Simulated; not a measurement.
The cluster C5⁺. The state is a doublet with charge 1. Geometry PBE-D4/def2-SVP, that of the neutral singlet; atoms count from 1.

Cartesian coordinates in Å:
```
C 0.000 -0.001 0.000
C -1.458 0.504 2.099
C 1.458 -0.502 -2.099
C 0.728 -0.251 -1.045
C -0.728 0.251 1.046
```

The charge 1 doublet is spin-contaminated (final ⟨S²⟩ up to 1.27, 0.75 for a pure state). The structure comes from a short search, and lower isomers may exist.

(1) Estimate the Mulliken populations from the PBE0/def2-TZVP orbitals of the program.

(2) Where does the spin sit?

(3) And the Mayer bond orders between bonded heavy atoms (over 0.3)?

## Answers

(1) 
```
atom  charge (e)  spin (α − β)
  C1        0.17          0.26
  C2        0.44          1.76
  C3        0.13         -0.38
  C4        0.19         -0.30
  C5        0.07         -0.33
```
Mulliken values and Mayer orders depend strongly on the basis.

(2) Summed by element: C 1.00, of 1 unpaired in all. Largest on single atoms: C2 1.76, C3 -0.38, C5 -0.33.

(3) C1–C4 2.08 (1.30 Å); C1–C5 1.70 (1.30 Å); C2–C5 2.13 (1.31 Å); C3–C4 1.28 (1.31 Å).
